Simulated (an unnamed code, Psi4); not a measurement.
Species: C2H8ClSi2, charge 0, multiplicity 2. SMILES: C[SiH](C)[SiH]Cl
Coordinates optimised at B3LYP-D3(BJ)/def2-TZVP (unnamed code):
```xyz
13

C     -0.0735    -2.3090     0.4357
Si     0.6812    -0.9812    -0.6612
C      2.3147    -0.3750     0.0351
Si    -0.7712     0.8595    -0.8248
Cl    -1.0706     1.6026     1.1084
H      0.6142    -3.1518     0.5418
H     -0.2794    -1.9086     1.4299
H     -1.0099    -2.6834     0.0199
H      0.8676    -1.5032    -2.0412
H      2.7778     0.3610    -0.6236
H      2.1630     0.0920     1.0101
H      3.0116    -1.2064     0.1615
H     -2.1304     0.5641    -1.3610
```
Charge 0, spin multiplicity 2.

Wanted: enthalpy of formation at 298 K, in kcal/mol. Terms: six Cartesian d functions in 6-31G* and its kin unless marked 5d; non-relativistic; no spin-orbit coupling; frozen cores in correlated levels; UHF or UKS for open shells; dispersion terms only where a functional's name holds one. CBS(X,Y): correlation extrapolated as X^-3; Hartree-Fock from the larger set. First-principles rows: single points at B3LYP-D3(BJ) geometries (unnamed code), with unscaled harmonic terms from B3LYP/6-31G* (unnamed code) at its own minima, enthalpies of formation by atomisation with measured atoms.

```csv
species,coefficient,"E at wB97X-D/6-31G* (Psi4), Eh","E at PBE0/def2-TZVPD (unnamed code), Eh","H(298 K) - E, kcal/mol"
C[SiH](C)[SiH]Cl,+1,-1120.15362,-1119.80842,64.81
C atom,-2,-37.83024,-37.80543,-
Cl atom,-1,-460.11663,-459.99797,-
H atom,-8,-0.50061,-0.50104,-
Si atom,-2,-289.34133,-289.24952,-
```

The atoms take no thermal term, since their enthalpies of formation at 0 K are used: the result is the sum of coefficient times E, plus the molecule's thermal term, plus number times (enthalpy of formation minus H(298) - H(0)) over the atoms. Measured values of the atoms (G2/97 table in ASE), kcal/mol:

```json
[
 {"atom": "C", "number": "2", "enthalpy of formation of the gas at 0 K": "169.98", "H(298) - H(0) of the element's standard state": "0.25"},
 {"atom": "Cl", "number": "1", "enthalpy of formation of the gas at 0 K": "28.59", "H(298) - H(0) of the element's standard state": "1.10"},
 {"atom": "H", "number": "8", "enthalpy of formation of the gas at 0 K": "51.63", "H(298) - H(0) of the element's standard state": "1.01"},
 {"atom": "Si", "number": "2", "enthalpy of formation of the gas at 0 K": "106.60", "H(298) - H(0) of the element's standard state": "0.76"}
]
```

Coupled cluster (unnamed code) is a level with limits of its own, used here on species with T1 under 0.025 (0.045 for open shells) and stable references: CCSD(T)/CBS(cc-pV(T+d)Z,cc-pV(Q+d)Z). Value to compare with, CCSD(T)/CBS(cc-pV(T+d)Z,cc-pV(Q+d)Z) (unnamed code): -18.9 kcal/mol. 1 Eh = 627.5095 kcal/mol.

Task: Work the quantity out at each level, and compare with CCSD(T)/CBS(cc-pV(T+d)Z,cc-pV(Q+d)Z) (unnamed code).

Result: 
- wB97X-D/6-31G*: the sum of coefficient times E is -1.68897 Eh, or -1059.84 kcal/mol; the thermal terms add 64.81; the atoms' measured terms add 983.59. Result: -11.4 kcal/mol. Its difference against CCSD(T)/CBS(cc-pV(T+d)Z,cc-pV(Q+d)Z) (unnamed code) is 7.5 kcal/mol.
- PBE0/def2-TZVPD: the sum of coefficient times E is -1.69223 Eh, or -1061.89 kcal/mol; the thermal terms add 64.81; the atoms' measured terms add 983.59. Result: -13.5 kcal/mol. Its difference against CCSD(T)/CBS(cc-pV(T+d)Z,cc-pV(Q+d)Z) (unnamed code) is 5.4 kcal/mol.
